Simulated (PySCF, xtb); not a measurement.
Bonds broken one at a time in the series formyl-X. Isolated molecules, 0 K electronic values unless said otherwise. One relaxed conformer stands for each flexible species; it need not be the lowest. Strings in code marks are SMILES.

Quantity: homolytic bond dissociation enthalpy at 298 K (no spin–orbit term), in eV. Enthalpy corrections at 298 K come from GFN2-xTB frequencies (xtb).

Case: C–C bond of `CC(C)C=O` (C–C–C–O torsion 119°), giving `C[CH]C` and `[CH]=O`. Geometry of `CC(C)C=O` (neutral, multiplicity 1, Å):

```xyz
13

C      1.3779    -0.2178     0.0439
C     -0.0548    -0.0144    -0.4381
C     -0.7121     1.1726     0.2586
C     -0.8505    -1.2565    -0.1467
O     -1.3928    -1.9467    -0.9639
H      1.4028    -0.4306     1.1170
H      1.9670     0.6857    -0.1279
H      1.8634    -1.0452    -0.4775
H     -0.0696     0.1306    -1.5216
H     -1.7263     1.3423    -0.1087
H     -0.7642     1.0115     1.3396
H     -0.1311     2.0813     0.0870
H     -0.9096    -1.5128     0.9383
```

Problem. Give the homolytic bond dissociation enthalpy at 298 K (no spin–orbit term) at the level BP86/6-31G* // PBE0-D3(BJ)/def2-TZVP (PySCF).

Solution. 3.37 eV.
